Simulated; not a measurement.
Two isomers of C3H9NO: A = `CC(N)CO`, B = `CC(C)(N)O`.

Computed with an electronic-structure code on PBE0-D4/def2-TZVP structures; ΔE is electronic, products minus reactants. CCSD(T)/CBS is the MP2 limit (def2-TZVPP, def2-QZVPP) plus CCSD(T) − MP2 in def2-TZVPP, frozen cores. Functionals use def2-TZVPP. One conformer a species, not always the lowest.

Q: Which is lower in electronic energy at CCSD(T)/CBS, and by how much? (Best estimate.)

A: Computed: B, by 19.3 kJ/mol.

Q: Give E(B) − E(A) in kJ/mol with PBE0-D4, LDA (SPW92), MP2/def2-TZVPP, CCSD(T)/def2-SVP, BLYP-D4, HF/def2-TZVPP, r2SCAN-D4. (An estimate is asked.)

A: the program gave: PBE0-D4 -14.9, LDA (SPW92) -14.0, MP2/def2-TZVPP -18.4, CCSD(T)/def2-SVP -16.5, BLYP-D4 -15.1, HF/def2-TZVPP -18.2, r2SCAN-D4 -19.8. None reverses the order clearly.

Q: Does the order hold for the free energy at 298.15 K (harmonic terms from PBE0-D4)? (Best estimate.)

A: Computed: Yes: G(B) − G(A) = -25.1 kJ/mol, for one conformer each.

Largest T1 diagnostic: 0.010.

Leaving LDA and LC-ωPBE aside and taking each functional with its dispersion term where it has one, the values, not all of them listed here, spread over 7.4 kJ/mol, from B97M-V to PBE-D4.

Wall-clock times of runs on species here (14 atoms): BLYP-D4/def2-TZVPP single point (2 runs), 2.4 to 3.2 s each; CCSD(T)/def2-TZVPP single point (2 runs), 5.1 to 5.8 min each. They ran on 4 threads of Arm Neoverse V1 or Arm Neoverse V2. The hosts were shared, and the program was a development build.
